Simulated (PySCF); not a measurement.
# isopropenyl methyl ketone (C₅H₈O): runs on many settings, part 2 of 2

PySCF 2.14.0. Atoms count from 0. Earlier steps stand in the parts before.

## 5. J couplings: PBE0/6-31++G** in acetonitrile

The job: settings as JSON, then the geometry in Å.

```
{"job": {"kind": "j", "xc": "PBE0", "basis": "6-31++G**", "solvent": "acetonitrile"}, "charge": 0, "multiplicity": 1}
C     -1.633386    -1.178910    -0.106292
C     -0.627715    -0.306041    -0.090640
C     -0.791370     1.114162    -0.535326
C      0.703255    -0.775668     0.391584
C      1.812105     0.246387     0.428324
O      0.886485    -1.920573     0.740165
H     -2.622785    -0.913922    -0.438714
H     -1.477079    -2.192958     0.221598
H     -0.555180     1.803186     0.273547
H     -1.816170     1.292275    -0.850874
H     -0.130017     1.337120    -1.370955
H      2.722934    -0.224401     0.789726
H      1.985413     0.652986    -0.565168
H      1.542831     1.065884     1.090858
```

Method: PBE0/6-31++G** indirect spin-spin coupling, non-relativistic, IEF-PCM acetonitrile.

Log:

```text
coarse grid: 11480 points
cycle   1  E = -270.1892913068  dE =  7.275e-01  |g| = 7.469e-01  |ddm| = 4.341e+00
cycle   2  E = -269.9302043594  dE =  2.591e-01  |g| = 1.377e+00  |ddm| = 6.815e+00
cycle   3  E = -270.3006791933  dE = -3.705e-01  |g| = 1.581e-01  |ddm| = 5.783e+00
cycle   4  E = -270.3066506229  dE = -5.971e-03  |g| = 3.640e-02  |ddm| = 4.377e-01
cycle   5  E = -270.3069616535  dE = -3.110e-04  |g| = 7.656e-03  |ddm| = 1.193e-01
cycle   6  E = -270.3069753397  dE = -1.369e-05  |g| = 2.151e-03  |ddm| = 3.186e-02
cycle   7  E = -270.3069763498  dE = -1.010e-06  |g| = 5.074e-04  |ddm| = 1.159e-02
final grid: 110224 points
cycle   8  E = -270.2542130418  dE = -3.345e-05  |g| = 1.093e-02  |ddm| = 1.999e-01
cycle   9  E = -270.2541693387  dE =  4.370e-05  |g| = 1.850e-02  |ddm| = 4.488e-02
cycle  10  E = -270.2542397749  dE = -7.044e-05  |g| = 2.505e-03  |ddm| = 3.077e-02
cycle  11  E = -270.2542411053  dE = -1.330e-06  |g| = 1.307e-04  |ddm| = 6.239e-03
cycle  12  E = -270.2542411082  dE = -2.960e-09  |g| = 8.211e-05  |ddm| = 7.730e-04
cycle  13  E = -270.2542411099  dE = -1.649e-09  |g| = 1.580e-05  |ddm| = 4.352e-04
cycle  14  E = -270.2542411099  dE = -5.065e-11  |g| = 8.918e-06  |ddm| = 6.537e-05
converged SCF energy = -270.2542411099

Indirect spin-spin couplings (Hz)
  i      j    bonds     total        FC       PSO       DSO        SD
  0 C    1 C    1     87.038    95.121    -8.282     0.198         -
  0 C    2 C    2     -0.537    -0.189    -0.304    -0.044         -
  0 C    3 C    2     -1.342    -2.059     0.713     0.003         -
  0 C    4 C    3      1.202     1.017     0.270    -0.084         -
  0 C    5 O    3     -3.970    -3.442    -0.531     0.003         -
  0 C    6 H    1    172.345   171.960    -0.251     0.636         -
  0 C    7 H    1    170.300   169.822    -0.212     0.689         -
  0 C    8 H    3      9.206     9.425     0.173    -0.391         -
  0 C    9 H    3      4.746     5.094    -0.384     0.035         -
  0 C   10 H    3      9.187     9.406     0.171    -0.390         -
  0 C   11 H    4      0.759     0.862     0.266    -0.369         -
  0 C   12 H    4     -0.307    -0.226     0.208    -0.290         -
  0 C   13 H    4     -0.318    -0.238     0.202    -0.282         -
  1 C    2 C    1     56.189    56.975    -1.017     0.231         -
  1 C    3 C    1     63.444    64.973    -1.858     0.329         -
  1 C    4 C    2     11.601    11.640    -0.061     0.022         -
  1 C    5 O    2     -0.938    -0.875    -0.084     0.021         -
  1 C    6 H    2     -4.325    -2.499    -1.409    -0.418         -
  1 C    7 H    2     -6.779    -4.809    -1.611    -0.359         -
  1 C    8 H    2     -9.952    -9.937     0.027    -0.042         -
  1 C    9 H    2     -4.292    -3.972    -0.234    -0.086         -
  1 C   10 H    2     -9.956    -9.940     0.026    -0.042         -
  1 C   11 H    3      3.345     3.493     0.239    -0.387         -
  1 C   12 H    3     -0.269    -0.231    -0.115     0.077         -
  1 C   13 H    3     -0.264    -0.231    -0.110     0.077         -
  2 C    3 C    2      3.382     3.430    -0.080     0.032         -
  2 C    4 C    3     -0.516    -0.533    -0.010     0.028         -
  2 C    5 O    3     -0.565    -0.573    -0.045     0.052         -
  2 C    6 H    3      5.400     5.510    -0.080    -0.029         -
  2 C    7 H    3      8.513     8.763     0.251    -0.501         -
  2 C    8 H    1    143.691   142.017     0.969     0.704         -
  2 C    9 H    1    145.371   143.755     0.937     0.679         -
  2 C   10 H    1    143.556   141.883     0.970     0.703         -
  2 C   11 H    4      1.197     1.266     0.258    -0.327         -
  2 C   12 H    4      0.674     0.590    -0.108     0.191         -
  2 C   13 H    4      0.585     0.508    -0.097     0.174         -
  3 C    4 C    1     54.746    56.379    -1.894     0.261         -
  3 C    5 O    1      9.858    -6.385    16.345    -0.102         -
  3 C    6 H    3      8.633     8.710     0.347    -0.424         -
  3 C    7 H    3      5.403     5.480    -0.145     0.069         -
  3 C    8 H    3      1.762     1.853    -0.202     0.111         -
  3 C    9 H    3      7.068     7.181     0.222    -0.335         -
  3 C   10 H    3      1.760     1.841    -0.191     0.111         -
  3 C   11 H    2     -6.147    -5.711    -0.412    -0.024         -
  3 C   12 H    2     -4.808    -4.735    -0.126     0.054         -
  3 C   13 H    2     -4.906    -4.845    -0.119     0.058         -
  4 C    5 O    2     -1.019    -2.854     1.799     0.036         -
  4 C    6 H    4      0.958     1.018     0.279    -0.339         -
  4 C    8 H    4      0.424     0.344    -0.102     0.183         -
  4 C   10 H    4      0.400     0.325    -0.094     0.168         -
  4 C   11 H    1    145.685   144.111     0.882     0.692         -
  4 C   12 H    1    142.636   140.945     0.974     0.718         -
  4 C   13 H    1    142.240   140.542     0.981     0.717         -
  5 O    6 H    4      0.599     0.882    -0.499     0.216         -
  5 O    7 H    4      0.679     0.971    -0.116    -0.176         -
  5 O    8 H    4      1.153     0.832     0.140     0.181         -
  5 O   10 H    4      1.128     0.823     0.128     0.177         -
  5 O   11 H    3     -1.174    -1.868     0.689     0.006         -
  5 O   12 H    3     -2.994    -3.496     0.249     0.253         -
  5 O   13 H    3     -3.011    -3.499     0.238     0.250         -
  6 H    7 H    2     -3.548    -2.704     2.560    -3.404         -
  6 H    8 H    4     -3.867    -3.456     0.779    -1.190         -
  6 H   10 H    4     -3.881    -3.471     0.777    -1.187         -
  6 H   11 H    5      0.360     0.812     0.958    -1.410         -
  6 H   12 H    5     -0.279     0.080     0.728    -1.087         -
  6 H   13 H    5     -0.282     0.075     0.717    -1.074         -
  7 H    8 H    4     -3.680    -3.065     1.111    -1.727         -
  7 H    9 H    4     -0.242     0.429     1.017    -1.688         -
  7 H   10 H    4     -3.706    -3.090     1.110    -1.726         -
  7 H   12 H    5     -0.334     0.055     0.787    -1.176         -
  7 H   13 H    5     -0.322     0.057     0.761    -1.141         -
  8 H    9 H    2    -16.436   -15.885     2.000    -2.551         -
  8 H   10 H    2    -20.705   -20.282     2.008    -2.432         -
  8 H   12 H    5      0.355     0.216    -0.195     0.334         -
  8 H   13 H    5      0.839     0.125    -1.569     2.283         -
  9 H   10 H    2    -16.447   -15.897     2.002    -2.552         -
  9 H   11 H    5      0.230     0.700     1.111    -1.582         -
 10 H   12 H    5      0.827     0.110    -1.577     2.294         -
 10 H   13 H    5      0.260     0.173    -0.079     0.167         -
 11 H   12 H    2    -15.733   -15.171     2.039    -2.601         -
 11 H   13 H    2    -15.901   -15.343     2.039    -2.597         -
 12 H   13 H    2    -21.241   -20.831     2.031    -2.441         -
```

Run time: 54 s. Hardware: 1 thread, shared host.

This basis has no tight s functions, so the Fermi-contact terms are rough.

In short: J(C0,H6) 172.3 Hz, J(C0,H7) 170.3 Hz, J(C2,H8) 144.2 Hz (means over like pairs).

## 6. Indirect couplings: CAM-B3LYP/pcSseg-0

Same as in step 5 but for these lines:

```diff
@@ -1,2 +1,2 @@
-{"job": {"kind": "j", "xc": "PBE0", "basis": "6-31++G**", "solvent": "acetonitrile"}, "charge": 0, "multiplicity": 1}
+{"job": {"kind": "j", "xc": "CAM-B3LYP", "basis": "pcSseg-0", "scf": {"max_cycle": 78}}, "charge": 0, "multiplicity": 1}
 C     -1.633386    -1.178910    -0.106292
```

Method: CAM-B3LYP/pcSseg-0 indirect spin-spin coupling, non-relativistic, gas phase.

Log:

```text
final grid: 110224 points
cycle   1  E = -269.6505706279  dE =  8.976e-01  |g| = 8.051e-01  |ddm| = 3.628e+00
cycle   2  E = -269.3928393692  dE =  2.577e-01  |g| = 1.466e+00  |ddm| = 3.029e+00
cycle   3  E = -269.7932493401  dE = -4.004e-01  |g| = 6.771e-02  |ddm| = 2.121e+00
cycle   4  E = -269.7941906230  dE = -9.413e-04  |g| = 4.105e-02  |ddm| = 1.279e-01
cycle   5  E = -269.7945800389  dE = -3.894e-04  |g| = 8.860e-03  |ddm| = 6.090e-02
cycle   6  E = -269.7945962843  dE = -1.625e-05  |g| = 4.030e-03  |ddm| = 1.652e-02
cycle   7  E = -269.7946007172  dE = -4.433e-06  |g| = 1.074e-03  |ddm| = 8.576e-03
cycle   8  E = -269.7946010124  dE = -2.953e-07  |g| = 2.154e-04  |ddm| = 2.694e-03
cycle   9  E = -269.7946010301  dE = -1.768e-08  |g| = 4.742e-05  |ddm| = 6.381e-04
cycle  10  E = -269.7946010306  dE = -5.341e-10  |g| = 1.810e-05  |ddm| = 7.790e-05
converged SCF energy = -269.7946010306

Indirect spin-spin couplings (Hz)
  i      j    bonds     total        FC       PSO       DSO        SD
  0 C    1 C    1    170.158   180.223   -10.275     0.210         -
  0 C    2 C    2     -1.642    -1.250    -0.350    -0.042         -
  0 C    3 C    2     -5.568    -6.254     0.681     0.006         -
  0 C    4 C    3      1.382     1.225     0.240    -0.083         -
  0 C    5 O    3     -9.307    -8.718    -0.591     0.002         -
  0 C    6 H    1    174.433   173.545     0.144     0.744         -
  0 C    7 H    1    177.811   176.908     0.125     0.778         -
  0 C    8 H    3     10.156    10.504     0.028    -0.376         -
  0 C    9 H    3      6.323     6.737    -0.460     0.047         -
  0 C   10 H    3     10.140    10.488     0.027    -0.375         -
  0 C   11 H    4      0.611     0.821     0.151    -0.360         -
  0 C   12 H    4     -1.008    -0.856     0.131    -0.282         -
  0 C   13 H    4     -1.035    -0.887     0.127    -0.275         -
  1 C    2 C    1     92.102    92.822    -0.955     0.234         -
  1 C    3 C    1    114.915   116.649    -2.063     0.328         -
  1 C    4 C    2     23.298    23.347    -0.072     0.022         -
  1 C    5 O    2     -2.218    -2.083    -0.152     0.017         -
  1 C    6 H    2     -6.888    -4.735    -1.772    -0.382         -
  1 C    7 H    2    -10.000    -7.724    -1.955    -0.322         -
  1 C    8 H    2    -13.088   -13.106     0.039    -0.021         -
  1 C    9 H    2     -6.435    -6.082    -0.292    -0.061         -
  1 C   10 H    2    -13.111   -13.129     0.040    -0.022         -
  1 C   11 H    3      4.480     4.701     0.155    -0.377         -
  1 C   12 H    3      0.589     0.605    -0.098     0.082         -
  1 C   13 H    3      0.602     0.612    -0.093     0.082         -
  2 C    3 C    2      4.470     4.525    -0.085     0.030         -
  2 C    4 C    3      0.423     0.414    -0.019     0.028         -
  2 C    5 O    3     -1.393    -1.426    -0.018     0.051         -
  2 C    6 H    3      7.670     7.800    -0.111    -0.019         -
  2 C    7 H    3     10.706    11.062     0.133    -0.488         -
  2 C    8 H    1    135.531   133.141     1.584     0.807         -
  2 C    9 H    1    139.238   136.960     1.499     0.780         -
  2 C   10 H    1    135.623   133.233     1.585     0.805         -
  2 C   11 H    4      1.325     1.473     0.171    -0.319         -
  2 C   12 H    4      0.579     0.453    -0.067     0.193         -
  2 C   13 H    4      0.519     0.405    -0.062     0.176         -
  3 C    4 C    1     88.288    89.784    -1.760     0.263         -
  3 C    5 O    1     30.885     7.553    23.457    -0.124         -
  3 C    6 H    3     11.052    11.256     0.208    -0.413         -
  3 C    7 H    3      8.022     8.220    -0.280     0.083         -
  3 C    8 H    3      3.261     3.333    -0.181     0.109         -
  3 C    9 H    3      8.637     8.856     0.111    -0.330         -
  3 C   10 H    3      3.258     3.321    -0.171     0.108         -
  3 C   11 H    2     -7.962    -7.526    -0.435    -0.001         -
  3 C   12 H    2     -9.902    -9.817    -0.153     0.068         -
  3 C   13 H    2    -10.064    -9.988    -0.148     0.072         -
  4 C    5 O    2     -6.348    -8.747     2.367     0.032         -
  4 C    6 H    4      0.878     1.019     0.190    -0.331         -
  4 C    8 H    4      0.373     0.259    -0.071     0.185         -
  4 C   10 H    4      0.376     0.273    -0.067     0.170         -
  4 C   11 H    1    142.814   140.550     1.483     0.781         -
  4 C   12 H    1    133.536   131.052     1.665     0.819         -
  4 C   13 H    1    133.198   130.707     1.672     0.819         -
  5 O    6 H    4      1.070     1.350    -0.489     0.208         -
  5 O    7 H    4      1.548     1.697     0.023    -0.172         -
  5 O    8 H    4      1.733     1.270     0.290     0.173         -
  5 O   10 H    4      1.710     1.267     0.273     0.170         -
  5 O   11 H    3     -1.170    -2.129     0.963    -0.003         -
  5 O   12 H    3     -4.235    -5.000     0.526     0.239         -
  5 O   13 H    3     -4.269    -5.018     0.514     0.236         -
  6 H    7 H    2     -4.438    -2.733     1.440    -3.145         -
  6 H    8 H    4     -3.141    -2.395     0.388    -1.133         -
  6 H    9 H    4      0.372    -0.383    -0.801     1.556         -
  6 H   10 H    4     -3.153    -2.409     0.386    -1.130         -
  6 H   11 H    5     -0.359     0.443     0.574    -1.376         -
  6 H   12 H    5     -0.368     0.254     0.436    -1.058         -
  6 H   13 H    5     -0.359     0.258     0.428    -1.045         -
  7 H    8 H    4     -3.245    -2.184     0.613    -1.674         -
  7 H    9 H    4     -0.951     0.149     0.533    -1.633         -
  7 H   10 H    4     -3.263    -2.202     0.613    -1.674         -
  7 H   11 H    5     -0.514     0.155     0.444    -1.114         -
  7 H   12 H    5     -0.437     0.252     0.456    -1.144         -
  7 H   13 H    5     -0.412     0.258     0.439    -1.109         -
  8 H    9 H    2    -12.792   -11.513     1.006    -2.285         -
  8 H   10 H    2    -15.564   -14.484     1.077    -2.158         -
  8 H   11 H    5     -0.364     0.231     0.447    -1.042         -
  8 H   12 H    5      0.495     0.312    -0.185     0.368         -
  8 H   13 H    5      1.470     0.203    -0.968     2.235         -
  9 H   10 H    2    -12.804   -11.527     1.009    -2.286         -
  9 H   11 H    5     -0.351     0.516     0.673    -1.540         -
  9 H   12 H    5     -0.282     0.303     0.450    -1.035         -
  9 H   13 H    5     -0.316     0.264     0.445    -1.025         -
 10 H   11 H    5     -0.384     0.204     0.441    -1.029         -
 10 H   12 H    5      1.464     0.191    -0.972     2.245         -
 10 H   13 H    5      0.368     0.275    -0.111     0.204         -
 11 H   12 H    2    -12.476   -11.184     1.057    -2.349         -
 11 H   13 H    2    -12.566   -11.281     1.059    -2.344         -
 12 H   13 H    2    -15.540   -14.520     1.140    -2.160         -
```

It took 26 s on 1 thread, shared host.

The cap on cycles was not reached: the SCF converged in 10 cycles.

The basis is not made for couplings: without tight functions at the nuclei these values are rough.

Key values: J(C0,H7) 177.8 Hz, J(C0,H6) 174.4 Hz, J(C0,C1) 170.2 Hz (means over like pairs).

## 7. Side by side: spin-spin couplings

Couplings (Hz), each a mean over the pairs like the one named, with basis size and wall time:

| run | C0–H6 | C0–H7 | C0–C1 | C2–H8 | C4–H11 | C1–C3 | C1–C2 | functions | time |
| --- | --- | --- | --- | --- | --- | --- | --- | --- | --- |
| PBE0/pcSseg-0 in dimethylsulfoxide | 177.3 | 173.0 | 166.9 | 135.5 | 135.1 | 111.7 | 90.5 | 70 | 21 s |
| PBE0/6-31++G** in acetonitrile | 172.3 | 170.3 | 87.0 | 144.2 | 143.5 | 63.4 | 56.2 | 156 | 54 s |
| CAM-B3LYP/pcSseg-0 | 174.4 | 177.8 | 170.2 | 136.8 | 136.5 | 114.9 | 92.1 | 70 | 26 s |

## 8. What came out

What follows sums up all 2 parts.

```
                                                          quantity                                            value
                                ¹³C shifts against TMS (PBE/6-31G)              186.3, 135.3, 120.6, 30.0, 23.3 ppm
¹H shifts against TMS (PBE/6-31G, means over atoms taken as alike)                       6.74, 5.50, 2.36, 2.22 ppm
                                ¹⁷O shifts against H2O (PBE/6-31G)                                        598.9 ppm
                     largest coupling of the table (PBE0/pcSseg-0)                          ¹J(C,H) C0–H6, 177.3 Hz
                           range of J(C0,H6), mean over like pairs                                172.3 to 177.3 Hz
                                     property runs in this session  5, of which 0 failed and 1 gave unsound results
```

In words: Single values in the summary come from the first run of each kind that ended normally (PBE/6-31G; PBE0/pcSseg-0), which need not be the best level. At PBE/6-31G: Shielding is most anisotropic at O5 (span 1236 ppm, paramagnetic term -676 ppm). In the run at PBE0/pcSseg-0, the largest coupling of the table is C0–H6, 177.3 Hz, of which the Fermi-contact term gives 176.5 Hz. Couplings across rotatable bonds belong to this one conformer; where others are populated, the observed values are averages. The coupling C0–H6, as a mean over pairs of its kind, runs from 172.3 Hz (PBE0/6-31++G** in acetonitrile) to 177.3 Hz (PBE0/pcSseg-0 in dimethylsulfoxide). Couplings from bases without tight functions are rough.
